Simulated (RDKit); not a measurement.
# One shape, several levels: C2H2O2S (SMILES O=C1OCS1)

Wanted: a comparison of 3 runs (MMFF94, UFF, extended Hückel) of C2H2O2S. Input form: a Python script.

The calculation is run with RDKit 2026.09.1.

1 further run of the same task is left out (set aside as unsound or not needed).

## (1) The system as given

C2H2O2S has 7 atoms, charge 0, and is taken as a singlet. SMILES: `O=C1OCS1`. The coordinates come from a GFN2-xTB relaxation.

Bond lengths: O1–C2 1.178 Å, C2–O3 1.338 Å, O3–C4 1.416 Å, C2–S5 1.802 Å, C4–S5 1.827 Å, C4–H6 1.090 Å, C4–H7 1.090 Å. Some angles: O1–C2–O3 131.1°, O1–C2–S5 132.3°, O3–C2–S5 96.6°, C2–O3–C4 99.7°, O3–C4–S5 92.8°, C2–S5–C4 70.9°, O3–C4–H6 111.9°, O3–C4–H7 111.9°, S5–C4–H6 113.7°, S5–C4–H7 113.7°.

## (2) A single-point energy at MMFF94 (run 1)

mol.xyz

```xyz
7

O     -2.191420    -0.910410    -0.044570
C     -1.083510    -0.512650    -0.005110
O     -0.574510     0.696720    -0.264490
C      0.794440     0.437790    -0.013100
S      0.476740    -1.308950     0.417870
H      1.174790     1.032520     0.818050
H      1.403470     0.564970    -0.908650
```

job.py

```python
# MMFF94 energy with RDKit
import json
import numpy as np
from rdkit import Chem
from rdkit.Chem import AllChem
from rdkit.Chem import rdDetermineBonds

m = Chem.MolFromXYZFile("mol.xyz")
rdDetermineBonds.DetermineBonds(m, charge=0)
print("perceived SMILES:", Chem.MolToSmiles(Chem.RemoveHs(m)))
symbols = [a.GetSymbol() for a in m.GetAtoms()]
start = m.GetConformer().GetPositions().copy()

props = AllChem.MMFFGetMoleculeProperties(m, mmffVariant="MMFF94")
ff = AllChem.MMFFGetMoleculeForceField(m, props)
e = ff.CalcEnergy()
g = np.array(ff.CalcGrad()).reshape(-1, 3)
print(f"MMFF94 energy {e:.5f} kcal/mol, gradient norm {np.linalg.norm(g):.4f} kcal/mol/angstrom")
print("atom  type  charge   gradient")
for i, a in enumerate(symbols):
    print(f"{a:<2}{i + 1:<3} {props.GetMMFFAtomType(i):4d} {props.GetMMFFPartialCharge(i):8.4f}  " + " ".join(f"{c:9.4f}" for c in g[i]))
names = ["Bond", "Angle", "StretchBend", "Oop", "Torsion", "VdW", "Ele"]
terms = []
for name in names:
    for other in names:
        getattr(props, f"SetMMFF{other}Term")(other == name)
    terms.append(AllChem.MMFFGetMoleculeForceField(m, props).CalcEnergy())
    print(f"{name:<12} {terms[-1]:11.5f} kcal/mol")
json.dump(dict(symbols=symbols, start=start.tolist(), energy=e, gradient=g.tolist(), charges_other=[props.GetMMFFPartialCharge(i) for i in range(len(symbols))], atom_types=[str(props.GetMMFFAtomType(i)) for i in range(len(symbols))], energy_term_names=names, energy_terms=terms), open("results.json", "w"))
```

Started as:

```console
$ python job.py
```

The log of the run:

```text
perceived SMILES: O=C1OCS1
MMFF94 energy -5.14756 kcal/mol, gradient norm 146.7768 kcal/mol/angstrom
atom  type  charge   gradient
O 1      7  -0.5700    64.9251   32.8006   -0.2439
C 2      3   0.8610  -102.7443   -0.7307  -13.4747
O 3      6  -0.4079    15.3130   -9.6036    4.6292
C 4     20   0.4749   -21.8813   20.5633   -8.4973
S 5     15  -0.3580    49.2538  -38.1625   16.8871
H 6      5   0.0000    -2.4799   -2.3276    0.7334
H 7      5   0.0000    -2.3865   -2.5394   -0.0338
Bond             2.92386 kcal/mol
Angle           10.45627 kcal/mol
StretchBend     -0.69877 kcal/mol
Oop              0.00000 kcal/mol
Torsion          2.01037 kcal/mol
VdW              0.42875 kcal/mol
Ele            -20.26803 kcal/mol
```

Wall time 0.16 s (1 thread of AMD EPYC 9R45 (Zen 5), shared host).

## (3) A single-point energy at UFF (run 2)

mol.xyz is that of step 2.

ff.py

```python
import json
import numpy as np
from rdkit import Chem
from rdkit.Chem import AllChem
from rdkit.Chem import rdDetermineBonds

mol = Chem.MolFromXYZFile("mol.xyz")
rdDetermineBonds.DetermineBonds(mol, charge=0)
print("perceived SMILES:", Chem.MolToSmiles(Chem.RemoveHs(mol)))
symbols = [a.GetSymbol() for a in mol.GetAtoms()]
start = mol.GetConformer().GetPositions().copy()

ff = AllChem.UFFGetMoleculeForceField(mol)
e = ff.CalcEnergy()
g = np.array(ff.CalcGrad()).reshape(-1, 3)
print(f"UFF energy {e:.5f} kcal/mol, gradient norm {np.linalg.norm(g):.4f} kcal/mol/angstrom")
json.dump(dict(symbols=symbols, start=start.tolist(), energy=e, gradient=g.tolist()), open("results.json", "w"))
```

Started as:

```console
$ python ff.py
```

The log of the run:

```text
perceived SMILES: O=C1OCS1
UFF energy 56.45694 kcal/mol, gradient norm 287.1809 kcal/mol/angstrom
```

Wall time 0.14 s (1 thread of AMD EPYC 9R45 (Zen 5), shared host).

## (4) The charge distribution at extended Hückel (run 3)

mol.xyz is that of step 3.

ff.py

```python
import json
import numpy as np
from rdkit import Chem
from rdkit.Chem import AllChem
from rdkit.Chem import rdDetermineBonds
from rdkit.Chem import rdEHTTools

mol = Chem.MolFromXYZFile("mol.xyz")
symbols = [a.GetSymbol() for a in mol.GetAtoms()]
start = mol.GetConformer().GetPositions().copy()

ok, res = rdEHTTools.RunMol(mol, keepOverlapAndHamiltonianMatrices=True)
if not ok:
    raise RuntimeError("the extended Hueckel run failed")
eps = np.array(res.GetOrbitalEnergies())
nel = res.numElectrons
homo = (nel + 1) // 2 - 1
print(f"{res.numOrbitals} orbitals, {nel} valence electrons, sum of one-electron energies {res.totalEnergy:.4f} eV")
for i in range(max(0, homo - 5), min(len(eps), homo + 6)):
    print(f"{i + 1:4d} {eps[i]:10.4f} eV", "(HOMO)" if i == homo else "(LUMO)" if i == homo + 1 else "")
q = np.array(res.GetAtomicCharges())
print("Mulliken charges:", " ".join(f"{a}{i + 1}={c:+.3f}" for i, (a, c) in enumerate(zip(symbols, q))))
op = res.GetReducedOverlapPopulationMatrix()
pairs = [(k, i, op[i * (i + 1) // 2 + k]) for i in range(len(symbols)) for k in range(i) if abs(op[i * (i + 1) // 2 + k]) > 0.1]
print("reduced overlap populations above 0.1")
for k, i, p in pairs:
    print(f"  {symbols[k]}{k + 1}-{symbols[i]}{i + 1} {p:7.3f}")
json.dump(dict(symbols=symbols, start=start.tolist(), energy=res.totalEnergy * 23.060548, homo=eps[homo], lumo=eps[homo + 1] if homo + 1 < len(eps) else None, orbital_energies=eps.round(4).tolist(), charges_mulliken=q.tolist(), bond_orders=[[k + 1, i + 1, round(p, 4)] for k, i, p in pairs], nel=nel), open("results.json", "w"))
```

Started as:

```console
$ python ff.py
```

The log of the run:

```text
22 orbitals, 28 valence electrons, sum of one-electron energies -520.4071 eV
   9   -15.3108 eV
  10   -14.7874 eV
  11   -14.2825 eV
  12   -13.0432 eV
  13   -12.0926 eV
  14   -11.2050 eV (HOMO)
  15    -7.7622 eV (LUMO)
  16    -2.5112 eV
  17     1.6252 eV
  18     6.1248 eV
  19     6.1617 eV
Mulliken charges: O1=-1.080 C2=+1.026 O3=-0.741 C4=+0.418 S5=+0.344 H6=+0.016 H7=+0.016
reduced overlap populations above 0.1
  O1-C2   0.928
  C2-O3   0.694
  C2-C4  -0.146
  O3-C4   0.545
  C2-S5   0.852
  O3-S5  -0.127
  C4-S5   0.620
  C4-H6   0.794
  C4-H7   0.794
```

Run time: 0.16 s. Hardware: 1 thread of AMD EPYC 9R45 (Zen 5), shared host.

Atomic charges (e):

| atom | Mulliken |
| --- | --- |
| O1 | -1.080 |
| C2 | +1.026 |
| O3 | -0.741 |
| C4 | +0.418 |
| S5 | +0.344 |
| H6 | +0.016 |
| H7 | +0.016 |

## (5) Overview of the runs

| run | level | task | energy (Eh) | largest force (eV/Å) | wall time |
| --- | --- | --- | --- | --- | --- |
| 1 | MMFF94 | energy | -0.008203 | 4.494 | 0.16 s |
| 2 | UFF | energy | 0.089970 | 7.773 | 0.14 s |
| 3 | extended Hückel | properties | -19.124608 | – | 0.16 s |

## (6) What came out

```
                      quantity         value
run 3: sum of orbital energies  -19.12461 Eh
            run 3: HOMO energy     -11.20 eV
            run 3: LUMO energy      -7.76 eV
          run 3: HOMO–LUMO gap       3.44 eV
```

Force-field and semi-empirical energies have zeros of their own, so their totals don't compare. All runs together took 0.46 s, the longest 0.16 s.
